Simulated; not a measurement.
We consider rock-salt YN, described by HSE06 (PAW).

Run with plane-wave cutoff 460 eV, 10×10×10 k mesh, Fermi–Dirac smearing 0.01 eV, scalar-relativistic PAW data made under PBE.

The cell has the measured lattice: a = 4.877 Å, b = 4.877 Å, c = 4.877 Å, α = 90.00°, β = 90.00°, γ = 90.00°.

Task: What does this level give for the band gap, smallest direct gap on the k points sampled and Γ–Γ gap?

Result: 
- band gap: 1.08 eV (on the SCF k mesh)
- smallest direct gap on the k points sampled: 1.53 eV
- Γ–Γ gap: 4.33 eV

Note: cell and atoms aren't relaxed at this level (pressure 0.5 GPa).

Spin–orbit coupling is not included.

Computed values are for the static lattice.

The result took very roughly 80 core-seconds.
